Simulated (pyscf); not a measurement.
# Four-centre exchange: Cl–GaH₂ (SMILES [Cl][GaH2]) + H₂O (SMILES O) -> Cl–GaH₂ (SMILES [Cl][GaH2]) + H₂O (SMILES O)

Gas phase, singlet surface, charge 0. Bonds broken: Ga2–H3, O5–H6. Bonds formed: Ga2–H6, H3–O5. Structures and frequencies: ωB97X-D3(BJ)/def2-SVP in PySCF. Correlated levels are frozen-core, on RHF or UHF. ΔMP2 is the change of the MP2 total energy from the triple- to the quadruple-zeta basis.

Transition state (Å):

```xyz
7

Cl     0.9043     1.5006     1.0469
Ga    -0.0228     0.4286    -0.5451
H     -2.1191    -0.2312     0.1958
H      0.0114     0.8106    -2.0391
O     -0.9537    -1.1254     0.0120
H      0.3413    -1.8305    -0.1467
H     -0.8699    -1.2078     0.9836
```

One imaginary mode, 1577i cm⁻¹; descent along it reached the two sides named, in the forms told below.

```
bond    change  reactant side (Å)  saddle  product side
------  ------  -----------------  ------  ------------
Ga2–H3  breaks              1.561   2.319         2.487
O5–H6   breaks              0.970   1.483           2.8
Ga2–H6   forms                2.6   2.323         1.564
H3–O5    forms                2.8   1.480         0.974
```

Electronic energies relative to the separated reactants (eV):

| level | barrier | reaction energy | reverse barrier |
|---|---|---|---|
| ωB97X-D3(BJ)/def2-TZVP | 4.62 | 0.00 | 4.62 |
| PBE/def2-TZVP | 3.73 | 0.00 | 3.73 |
| r²SCAN/def2-TZVP | 3.98 | 0.00 | 3.98 |
| B3LYP-D3(BJ)/def2-TZVP | 4.14 | 0.00 | 4.14 |
| PBE0-D3(BJ)/def2-TZVP | 4.23 | 0.00 | 4.23 |
| M06-2X/def2-TZVP | 4.34 | 0.00 | 4.34 |
| ωB97M-D3(BJ)/def2-TZVP | 4.47 | 0.00 | 4.47 |
| HF/def2-TZVP | 5.89 | 0.00 | 5.89 |
| MP2/def2-QZVPP | 4.37 | 0.00 | 4.37 |
| CCSD/def2-TZVPP | 4.55 | 0.00 | 4.55 |
| CCSD(T)/def2-TZVPP | 4.20 | 0.00 | 4.20 |
| CCSD(T)/def2-TZVPP + ΔMP2(QZVPP) | 4.22 | 0.00 | 4.22 |

With CCSD(T)/def2-TZVPP + ΔMP2(QZVPP) energies and thermal terms (ideal gas, 1 atm, RRHO with modes under 100 cm⁻¹ raised to 100, one conformer, R ln 2 for chiral ones without a mode under 150 cm⁻¹), in eV:

```json
[
 {"T (K)": "298", "ΔH‡": "4.02", "ΔG‡": "4.44", "ΔH": "0.00", "ΔG": "0.00"},
 {"T (K)": "600", "ΔH‡": "4.05", "ΔG‡": "4.86", "ΔH": "0.00", "ΔG": "0.00"},
 {"T (K)": "900", "ΔH‡": "4.10", "ΔG‡": "5.26", "ΔH": "0.00", "ΔG": "0.00"},
 {"T (K)": "1200", "ΔH‡": "4.15", "ΔG‡": "5.63", "ΔH": "0.00", "ΔG": "0.00"}
]
```

On the reactant side the descent ends in an adduct with a Ga–O contact, 0.82 eV under the separated species and 5.43 eV under the saddle at ωB97X-D3(BJ)/def2-TZVP. On the product side the descent ends in an adduct with a Ga–O contact, 0.82 eV under the separated species and 5.44 eV under the saddle at ωB97X-D3(BJ)/def2-TZVP. The same reactants have a lower exit, to HO–GaH–Cl + H₂ (barrier +0.52 eV at ωB97M-D3(BJ)/def2-TZVP, against +4.47 eV here). One saddle was located; it need not be the lowest between these sides. The saddle was located on the closed-shell solution, which is unstable to symmetry breaking there, while those of both reactants are stable. A broken-symmetry solution thus lies lower at the saddle, and the barriers may be too high; treat them as those of a constrained closed-shell path. The CCSD(T) − MP2 part came from the unnamed code, without density fitting, on the same reference. The frozen core leaves the outer d or s,p core shells of the metals and heavy elements correlated in the MP2 and CC values, and def2-TZVPP describes them poorly, which can shift differences by a few kcal/mol. Elements up to Kr have no core potential and no relativistic terms here.
